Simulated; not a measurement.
`CC(C)(F)Cl` at its PBE0-D4/def2-TZVP geometry, where that method's forces vanish. Total charge 0; spin multiplicity 1.

| atom | x (Å) | y (Å) | z (Å) |
| --- | --- | --- | --- |
| C1 | 0.356 | 0.294 | 1.216 |
| C2 | 0.154 | -0.502 | -0.046 |
| C3 | -0.448 | 0.269 | -1.191 |
| F4 | 1.369 | -0.997 | -0.446 |
| Cl5 | -0.889 | -1.925 | 0.317 |
| H6 | -0.598 | 0.673 | 1.583 |
| H7 | 1.017 | 1.137 | 1.003 |
| H8 | 0.810 | -0.331 | 1.983 |
| H9 | -1.433 | 0.646 | -0.920 |
| H10 | -0.541 | -0.374 | -2.066 |
| H11 | 0.204 | 1.111 | -1.434 |

Q: For each bond, give half the difference of the two atoms' forces along it (eV/Å; positive pushes the atoms apart) under PBE-D4, r2SCAN-D4, B3LYP-D4, ωB97M-V in def2-TZVPP. (An estimate is asked.)

A: Computed: 
| bond | length (Å) | PBE-D4 | r2SCAN-D4 | B3LYP-D4 | ωB97M-V |
| --- | --- | --- | --- | --- | --- |
| C1–C2 | 1.506 | -0.06 | -0.02 | 0.04 | 0.08 |
| C1–H6 | 1.090 | 0.09 | -0.03 | -0.06 | -0.06 |
| C1–H7 | 1.092 | 0.10 | -0.03 | -0.07 | -0.09 |
| C1–H8 | 1.089 | 0.10 | -0.04 | -0.07 | -0.07 |
| C2–C3 | 1.506 | -0.06 | -0.02 | 0.04 | 0.08 |
| C2–F4 | 1.372 | 0.57 | 0.30 | 0.33 | 0.21 |
| C2–Cl5 | 1.802 | 0.27 | 0.24 | 0.26 | -0.03 |
| C3–H9 | 1.090 | 0.09 | -0.03 | -0.06 | -0.06 |
| C3–H10 | 1.089 | 0.10 | -0.04 | -0.07 | -0.07 |
| C3–H11 | 1.092 | 0.10 | -0.03 | -0.07 | -0.09 |

B3LYP here is the variant with VWN-RPA as its local correlation; programs differ in this.

Wall-clock times of runs on this molecule (11 atoms): PBE-D4/def2-TZVPP single point, 2.5 s; PBE0-D4/def2-TZVPP single point, 2.9 s; r2SCAN-D4/def2-TZVPP single point, 4.8 s; B97M-V/def2-TZVPP single point, 9.5 s; PBE0-D4/def2-TZVP relaxation, 21 s; PBE0-D4/def2-TZVP vibrational analysis, 2.4 min. They ran on 4 threads of Arm Neoverse V1. The hosts were shared, and the program was a development build.
